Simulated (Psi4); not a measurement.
# CH3BO (Borane carbonyl), step by step

We compute a geometry optimisation (MP2/3-21G), then the harmonic vibrations, then a single-point energy (SCS-MP2/aug-cc-pVDZ) of CH3BO (Borane carbonyl). 

Program for the calculation: Psi4 1.11.

## 1. The structure to begin with

CH3BO has 6 atoms, charge 0, and is taken as a singlet. As SMILES, `[BH3-]C#[O+]`. All atoms were displaced at random from a relaxed shape. The run starts from this shape.

Bond lengths: B1–C2 1.480 Å, C2–O3 1.084 Å, B1–H4 1.203 Å, B1–H5 1.316 Å, B1–H6 1.258 Å. Angles: B1–C2–O3 175.4°, C2–B1–H4 104.5°, C2–B1–H5 105.9°, C2–B1–H6 109.4°, H4–B1–H5 110.1°, H4–B1–H6 109.0°, H5–B1–H6 117.2°.

## 2. A structure relaxation at MP2/3-21G (density fitting, density fitting for correlation) (run 1)

Contents of run.py:

```python
import psi4

psi4.set_memory('1600 MB')
psi4.set_num_threads(1)
psi4.set_output_file('psi4.out', False)

m = psi4.geometry("""
0 1
B     -0.212616     0.456740    -0.173964
C      0.491473    -0.739922     0.339227
O      1.079115    -1.567168     0.719556
H     -1.377411     0.229422     0.023918
H      0.027856     0.489130    -1.467217
H      0.128704     1.462428     0.500266
symmetry c1
""")

options = {'basis': '3-21G', 'geom_maxiter': 60, 'freeze_core': 'true'}
psi4.set_options(options)

energy_value, wavefunction = psi4.optimize("mp2", molecule=m, return_wfn=True)
print(f'mp2 energy: {energy_value:.10f} Eh')
print(m.to_string(dtype='xyz', units='Angstrom'))
for k, v in sorted(psi4.core.scalar_variables().items()):
    print(f'{k:45s} {v:18.10f}')
```

The run is started by

```sh
$ python run.py
```

psi4.out:

```text
Psi4 1.11 release

gradient() will perform analytic gradient computation.
    SCF Algorithm Type (re)set to DF.

   => Loading Basis Set <=

    Name: 3-21G
    Role: ORBITAL
    Keyword: BASIS

         ---------------------------------------------------------
                                   SCF
                              RHF Reference
                        1 Threads,   1525 MiB Core
         ---------------------------------------------------------

  ==> Geometry <==

    Molecular point group: c1
    Full point group: C1

    Geometry (in Angstrom), charge = 0, multiplicity = 1:

       Center              X                  Y                   Z               Mass
    ------------   -----------------  -----------------  -----------------  -----------------
         B           -0.678662724364     1.092495682940    -0.476486555654    11.009305360000
         C            0.025426275636    -0.104166317060     0.036704444346    12.000000000000
         O            0.613068275636    -0.931412317060     0.417033444346    15.994914619570
         H           -1.843457724364     0.865177682940    -0.278604555654     1.007825032230
         H           -0.438190724364     1.124885682940    -1.769739555654     1.007825032230
         H           -0.337342724364     2.098183682940     0.197743444346     1.007825032230

  Running in c1 symmetry.

  Rotational constants: A =      3.81002  B =      0.30896  C =      0.30634 [cm^-1]
  Rotational constants: A = 114221.63950  B =   9262.41000  C =   9183.91719 [MHz]
  Nuclear repulsion =   57.850276201619451

  Charge       = 0
  Multiplicity = 1
  Electrons    = 22
  Nalpha       = 11
  Nbeta        = 11

  ==> Algorithm <==

  SCF Algorithm Type is DF.
  DIIS enabled.
  MOM disabled.
  Fractional occupation disabled.
  Guess Type is SAD.
  Energy threshold   = 1.00e-10
  Density threshold  = 1.00e-10
  Integral threshold = 1.00e-12

  ==> Primary Basis <==

  Basis Set: 3-21G
    Blend: 3-21G
    Number of shells: 21
    Number of basis functions: 33
    Number of Cartesian functions: 33
    Spherical Harmonics?: false
    Max angular momentum: 1

   => Loading Basis Set <=

    Name: (3-21G AUX)
    Role: JKFIT
    Keyword: DF_BASIS_SCF

  ==> Integral Setup <==

  DFHelper Memory: AOs need 0.004 GiB; user supplied 1.118 GiB.
  SCF_SUBTYPE=INCORE selected. In-core MEM_DF algorithm will be used.
  Using in-core AOs.

  ==> MemDFJK: Density-Fitted J/K Matrices <==

    J tasked:                   Yes
    K tasked:                   Yes
    wK tasked:                   No
    Memory [MiB]:              1144
    Algorithm:                 Core
    Schwarz Cutoff:           1E-12
    Mask sparsity (%):       0.5510
    Fitting Condition:        1E-10

   => Auxiliary Basis Set <=

  Basis Set: (3-21G AUX)
    Blend: DEF2-UNIVERSAL-JKFIT
    Number of shells: 93
    Number of basis functions: 331
    Number of Cartesian functions: 331
    Spherical Harmonics?: false
    Max angular momentum: 4

  Minimum eigenvalue in the overlap matrix is 1.0249546940E-02.
  Reciprocal condition number of the overlap matrix is 2.5757831064E-03.
    Using symmetric orthogonalization.

  ==> Pre-Iterations <==

  SCF Guess: Superposition of Atomic Densities via on-the-fly atomic UHF (no occupation information).

   -------------------------
    Irrep   Nso     Nmo
   -------------------------
     A         33      33
   -------------------------
    Total      33      33
   -------------------------

  ==> Iterations <==

                           Total Energy        Delta E     RMS |[F,P]|

   @DF-RHF iter SAD:  -137.55327769397707   -1.37553e+02   0.00000e+00
   @DF-RHF iter   1:  -138.28920349842383   -7.35926e-01   8.67442e-03 ADIIS/DIIS
   @DF-RHF iter   2:  -138.32774502710930   -3.85415e-02   4.24848e-03 ADIIS/DIIS
   @DF-RHF iter   3:  -138.33549792261172   -7.75290e-03   1.39950e-03 ADIIS/DIIS
   @DF-RHF iter   4:  -138.33666347341799   -1.16555e-03   4.03737e-04 ADIIS/DIIS
   @DF-RHF iter   5:  -138.33684279969054   -1.79326e-04   6.67316e-05 DIIS
   @DF-RHF iter   6:  -138.33685054543119   -7.74574e-06   1.05283e-05 DIIS
   @DF-RHF iter   7:  -138.33685068470913   -1.39278e-07   2.75663e-06 DIIS
   @DF-RHF iter   8:  -138.33685069166597   -6.95684e-09   6.74760e-07 DIIS
   @DF-RHF iter   9:  -138.33685069231757   -6.51596e-10   1.38384e-07 DIIS
   @DF-RHF iter  10:  -138.33685069235543   -3.78577e-11   4.13745e-08 DIIS
   @DF-RHF iter  11:  -138.33685069235929   -3.86535e-12   1.14199e-08 DIIS
   @DF-RHF iter  12:  -138.33685069235946   -1.70530e-13   3.05532e-09 DIIS
   @DF-RHF iter  13:  -138.33685069235958   -1.13687e-13   9.25149e-10 DIIS
   @DF-RHF iter  14:  -138.33685069235941    1.70530e-13   1.17534e-10 DIIS
   @DF-RHF iter  15:  -138.33685069235935    5.68434e-14   4.02636e-11 DIIS
  Energy and wave function converged.

  ==> Post-Iterations <==

    Orbital Energies [Eh]
    ---------------------

    Doubly Occupied:

       1A    -20.643765     2A    -11.391374     3A     -7.525723
       4A     -1.643063     5A     -0.905809     6A     -0.808646
       7A     -0.725024     8A     -0.723961     9A     -0.553888
      10A     -0.457171    11A     -0.450775

    Virtual:

[... 15 lines left out ...]
  @DF-RHF Final Energy:  -138.33685069235935
[... 22 lines left out ...]
 Dipole Y            :         -3.4684305            2.7862670           -0.6821634
[... 130 lines left out ...]
	 Reference Energy          =    -138.3368506923593486 [Eh]
[... 10 lines left out ...]
	 SCS Same-Spin Energy      =      -0.0227733729262756 [Eh]
[... 60 lines left out ...]
	   Step    Total Energy     Delta E     Max Force     RMS Force      Max Disp      RMS Disp   ~
[... 123 lines left out ...]
   @DF-RHF iter   3:  -138.35100736444008   -4.29246e-04   1.92140e-04 ADIIS/DIIS
[... 5 lines left out ...]
   @DF-RHF iter   9:  -138.35103079807095   -5.13012e-10   8.06969e-08 DIIS
[... 8 lines left out ...]
    Final Occupation by Irrep:
[... 27 lines left out ...]
 Dipole X            :          2.2156602           -1.8647893            0.3508709
[... 60 lines left out ...]
	 Reference Energy          =    -138.3510307980869243 [Eh]
[... 10 lines left out ...]
	 SCS Same-Spin Energy      =      -0.0237341814954394 [Eh]
[... 60 lines left out ...]
	   Step    Total Energy     Delta E     Max Force     RMS Force      Max Disp      RMS Disp
[... 92 lines left out ...]
   @DF-RHF iter   3:  -138.35014779059603   -3.23581e-05   6.43627e-05 DIIS
[... 5 lines left out ...]
   @DF-RHF iter   9:  -138.35015119613513   -6.26983e-11   5.31804e-08 DIIS
[... 8 lines left out ...]
    Final Occupation by Irrep:
[... 27 lines left out ...]
 Dipole X            :          2.1851115           -1.8402489            0.3448627
[... 60 lines left out ...]
	 Reference Energy          =    -138.3501511961443100 [Eh]
[... 10 lines left out ...]
	 SCS Same-Spin Energy      =      -0.0240083616256917 [Eh]
[... 60 lines left out ...]
	   Step    Total Energy     Delta E     Max Force     RMS Force      Max Disp      RMS Disp
[... 92 lines left out ...]
   @DF-RHF iter   3:  -138.34966488417712   -9.56508e-07   2.04943e-05 DIIS
[... 5 lines left out ...]
   @DF-RHF iter   9:  -138.34966527521436   -4.83169e-12   1.76410e-08 DIIS
[... 8 lines left out ...]
    Final Occupation by Irrep:
[... 27 lines left out ...]
 Dipole X            :          2.1748058           -1.8291229            0.3456829
[... 60 lines left out ...]
	 Reference Energy          =    -138.3496652752155569 [Eh]
[... 10 lines left out ...]
	 SCS Same-Spin Energy      =      -0.0240624983012226 [Eh]
[... 60 lines left out ...]
	   Step    Total Energy     Delta E     Max Force     RMS Force      Max Disp      RMS Disp
[... 81 lines left out ...]
   @DF-RHF iter   3:  -138.34965328203708   -2.62845e-07   5.69108e-06 DIIS
[... 5 lines left out ...]
   @DF-RHF iter   9:  -138.34965332072684   -3.69482e-13   4.25174e-09 DIIS
[... 8 lines left out ...]
    Final Occupation by Irrep:
[... 27 lines left out ...]
 Dipole X            :          2.1752519           -1.8264259            0.3488259
[... 60 lines left out ...]
	 Reference Energy          =    -138.3496533207268158 [Eh]
[... 10 lines left out ...]
	 SCS Same-Spin Energy      =      -0.0240629339958646 [Eh]
[... 60 lines left out ...]
	   Step    Total Energy     Delta E     Max Force     RMS Force      Max Disp      RMS Disp
[... 92 lines left out ...]
   @DF-RHF iter   3:  -138.34973505866662   -1.19863e-07   8.60179e-06 DIIS
[... 5 lines left out ...]
   @DF-RHF iter   9:  -138.34973511236328    2.84217e-14   1.74055e-09 DIIS
[... 13 lines left out ...]
  @DF-RHF Final Energy:  -138.34973511236348
[... 22 lines left out ...]
 Dipole Y            :         -3.3817902            2.8324895           -0.5493007
[... 59 lines left out ...]
	 Singles Energy            =      -0.0000000000000000 [Eh]
[... 10 lines left out ...]
	 SCS Opposite-Spin Energy  =      -0.2613961911985404 [Eh]
[... 61 lines left out ...]
	  Convergence Criteria     1.00e-06 *    3.00e-04 *             o    1.20e-03 *             o
[... 80 lines left out ...]
   @DF-RHF iter   4:  -138.34977015190901   -1.24850e-08   9.48961e-07 DIIS
[... 5 lines left out ...]
   @DF-RHF iter  10:  -138.34977015388893    0.00000e+00   6.77631e-10 DIIS
[... 37 lines left out ...]
    Nuclear Repulsion Energy =             55.0966148297003002
[... 19 lines left out ...]
 Dipole Z            :          1.5218275           -1.2744622            0.2473653
 Magnitude           :                                                    0.6983843

 ------------------------------------------------------------------------------------

	total time  =          0 seconds =       0.00 minutes

  //>>>>>>>>>>>>>>>>>>>>>>>>>>>>>>>>>>>//
  //               DFMP2               //
  //<<<<<<<<<<<<<<<<<<<<<<<<<<<<<<<<<<<//

  ==> Geometry <==

    Molecular point group: c1
    Full point group: C1

    Geometry (in Angstrom), charge = 0, multiplicity = 1:

       Center              X                  Y                   Z               Mass
    ------------   -----------------  -----------------  -----------------  -----------------
         B           -0.746828039784     1.157047124092    -0.520649643436    11.009305360000
         C            0.053472347376    -0.084112264472     0.037914532072    12.000000000000
         O            0.644696908039    -0.998134587346     0.449094503418    15.994914619570
         H           -1.912092972774     0.897063370427    -0.308751218206     1.007825032230
         H           -0.463564172249     1.203031176897    -1.699008854601     1.007825032230
         H           -0.334617098383     2.103154465745     0.116348714657     1.007825032230

  Nuclear repulsion =   55.096614829700300
  Reference energy  = -138.349770153889040

  => Iterations <=

             Iter  Converged  Remaining    Residual
  CGR           1          0          1   1.597E-01
  CGR           2          0          1   4.788E-02
  CGR           3          0          1   1.037E-02
  CGR           4          0          1   1.431E-03
  CGR           5          0          1   3.543E-04
  CGR           6          0          1   9.294E-05
  CGR           7          0          1   1.280E-05
  CGR           8          0          1   1.438E-06
  CGR           9          1          0   4.193E-07

    CGRSolver converged.

   => Auxiliary Basis Set <=

  Basis Set: (3-21G AUX)
    Blend: DEF2-UNIVERSAL-JKFIT
    Number of shells: 93
    Number of basis functions: 331
    Number of Cartesian functions: 331
    Spherical Harmonics?: false
    Max angular momentum: 4

	-----------------------------------------------------------
	 ==================> DF-MP2 Energies <====================
	-----------------------------------------------------------
	 Reference Energy          =    -138.3497701538890396 [Eh]
	 Singles Energy            =      -0.0000000000000000 [Eh]
	 Same-Spin Energy          =      -0.0721424392760289 [Eh]
	 Opposite-Spin Energy      =      -0.2178100557168915 [Eh]
	 Correlation Energy        =      -0.2899524949929204 [Eh]
	 Total Energy              =    -138.6397226488819570 [Eh]
	-----------------------------------------------------------
	 ================> DF-SCS-MP2 Energies <==================
	-----------------------------------------------------------
	 SCS Same-Spin Scale       =       0.3333333333333333 [-]
	 SCS Opposite-Spin Scale   =       1.2000000000000000 [-]
	 SCS Same-Spin Energy      =      -0.0240474797586763 [Eh]
	 SCS Opposite-Spin Energy  =      -0.2613720668602699 [Eh]
	 SCS Correlation Energy    =      -0.2854195466189461 [Eh]
	 SCS Total Energy          =    -138.6351897005079934 [Eh]
	-----------------------------------------------------------

  -Total Gradient:
     Atom            X                  Y                   Z
    ------   -----------------  -----------------  -----------------
       1       -0.000042703010    -0.000078974728     0.000043681474
       2       -0.000066304972     0.000030076815    -0.000009876775
       3        0.000046747526    -0.000001344464    -0.000003194990
       4        0.000016272926     0.000030579463    -0.000004919982
       5        0.000031191611     0.000014902589    -0.000012584442
       6        0.000014795919     0.000004760326    -0.000013105285

	total time  =          0 seconds =       0.00 minutes

    			-----------------------------------------

    			 OPTKING 3.0: for geometry optimizations

    			        with contributions from

    			-----------------------------------------

	                            ===> Fragment 1 <==

	 Z (Atomic Numbers)          Masses                          Geom
	       5.000000            11.009305         -1.41130046  2.18650218 -0.98388523
	       6.000000            12.000000          0.10104809 -0.15894914  0.07164808
	       8.000000            15.994915          1.21830059 -1.88620101  0.84866562
	       1.000000             1.007825         -3.61333204  1.69520409 -0.58345524
	       1.000000             1.007825         -0.87600933  2.27339944 -3.21066142
	       1.000000             1.007825         -0.63233467  3.97438594  0.21986721

	 - Coordinate -           - BOHR/RAD -       - ANG/DEG -
	 R(1,2)           =         2.983704           1.578908
	 R(1,4)           =         2.291432           1.212574
	 R(1,5)           =         2.291859           1.212800
[... 9 lines of this table left out ...]
	 B(5,1,6)         =         1.983801         113.663429

	        --- Internal Coordinate Step in ANG or DEG, aJ/ANG or AJ/DEG ---
	-------------------------------------------------------------------------------
	           Coordinate      Previous         Force          Change          New
	           ----------      --------        ------          ------        ------
	               R(1,2)       1.57891        0.00031        0.00024       1.57915
	               R(1,4)       1.21257        0.00019        0.00006       1.21263
	               R(1,5)       1.21280       -0.00017       -0.00007       1.21273
[... 9 lines of this table left out ...]
	             B(5,1,6)     113.66343        0.00000        0.02300     113.68643
	-------------------------------------------------------------------------------

	                                 ==> Convergence Check <==

	Measures of convergence in internal coordinates in au.

	Criteria marked as inactive (o), active & met (*), and active & unmet ( ).

	----------------------------------------------------------------------------------------------
	   Step    Total Energy     Delta E     Max Force     RMS Force      Max Disp      RMS Disp
	----------------------------------------------------------------------------------------------
	  Convergence Criteria     1.00e-06 *    3.00e-04 *             o    1.20e-03 *             o
	----------------------------------------------------------------------------------------------
	     7    -138.63972265   -8.38e-07 *    8.90e-05 *    3.84e-05 o    6.72e-04 *    3.21e-04 o  ~
	----------------------------------------------------------------------------------------------

Next Geometry in Ang
	Fragment 1 (Ang)

	    B  -0.7466516322   1.1572999942  -0.5207779950
	    C   0.0537410209  -0.0840615437   0.0378769475
	    O   0.6442654009  -0.9983995868   0.4492575336
	    H  -1.9117643704   0.8965903179  -0.3085965633
	    H  -0.4637791145   1.2031967236  -1.6991597430
	    H  -0.3347443325   2.1034233801   0.1163478541

    Final optimized geometry and variables:
    Molecular point group: c1
    Full point group: C1

    Geometry (in Angstrom), charge = 0, multiplicity = 1:

    B           -0.746828039784     1.157047124092    -0.520649643436
    C            0.053472347376    -0.084112264472     0.037914532072
    O            0.644696908039    -0.998134587346     0.449094503418
    H           -1.912092972774     0.897063370427    -0.308751218206
    H           -0.463564172249     1.203031176897    -1.699008854601
    H           -0.334617098383     2.103154465745     0.116348714657

[set-up sections that repeat, and orbital energies of the middle runs, are left out above]
```

The script printed:

```text
Optimizer: Optimization complete!
mp2 energy: -138.6397226489 Eh
6
0 1 BCH3O
B                    -0.746828039784     1.157047124092    -0.520649643436
C                     0.053472347376    -0.084112264472     0.037914532072
O                     0.644696908039    -0.998134587346     0.449094503418
H                    -1.912092972774     0.897063370427    -0.308751218206
H                    -0.463564172249     1.203031176897    -1.699008854601
H                    -0.334617098383     2.103154465745     0.116348714657

CURRENT CORRELATION ENERGY                         -0.2899524950
CURRENT ENERGY                                   -138.6397226489
CURRENT REFERENCE ENERGY                         -138.3497701539
CUSTOM SCS-MP2 CORRELATION ENERGY                  -0.2854195466
CUSTOM SCS-MP2 TOTAL ENERGY                      -138.6351897005
DD SOLVATION ENERGY                                 0.0000000000
HF KINETIC ENERGY                                 137.6724403022
HF POTENTIAL ENERGY                              -276.0222104561
HF TOTAL ENERGY                                  -138.3497701539
HF VIRIAL RATIO                                     2.0049198652
MP2 CORRELATION ENERGY                             -0.2899524950
MP2 DOUBLES ENERGY                                 -0.2899524950
MP2 OPPOSITE-SPIN CORRELATION ENERGY               -0.2178100557
MP2 SAME-SPIN CORRELATION ENERGY                   -0.0721424393
MP2 SINGLES ENERGY                                 -0.0000000000
MP2 TOTAL ENERGY                                 -138.6397226489
NUCLEAR REPULSION ENERGY                           55.0966148297
ONE-ELECTRON ENERGY                              -295.4810986665
OPTIMIZATION ITERATIONS                             7.0000000000
PCM POLARIZATION ENERGY                             0.0000000000
PE ENERGY                                           0.0000000000
SCF ITERATION ENERGY                             -138.3497701539
SCF ITERATIONS                                     12.0000000000
SCF TOTAL ENERGY                                 -138.3497701539
SCS-MP2 CORRELATION ENERGY                         -0.2854195466
SCS-MP2 TOTAL ENERGY                             -138.6351897005
TWO-ELECTRON ENERGY                               102.0347136829
```

Wall time 6.9 s (1 thread of INTEL XEON PLATINUM 8581C at 2.10GHz (Emerald Rapids), shared host); peak memory 0.21 GiB.

Steps, from the record of the run:

```tsv
step	energy from the first frame kept (eV)	largest force (eV/Å)
0	0.0000	11.3826
1	-0.6278	2.4291
2	-0.6731	0.4616
3	-0.6772	0.1562
4	-0.6779	0.0830
5	-0.6780	0.0272
6	-0.6780	0.0051
```

After the run. Bond lengths: B1–C2 1.579 Å, C2–O3 1.164 Å, B1–H4 1.213 Å, B1–H5 1.213 Å, B1–H6 1.213 Å. Angles: B1–C2–O3 179.9°, C2–B1–H4 104.9°, C2–B1–H5 104.8°, C2–B1–H6 104.8°, H4–B1–H5 113.7°, H4–B1–H6 113.7°, H5–B1–H6 113.7°.

(Continued in part 2 of 2.)
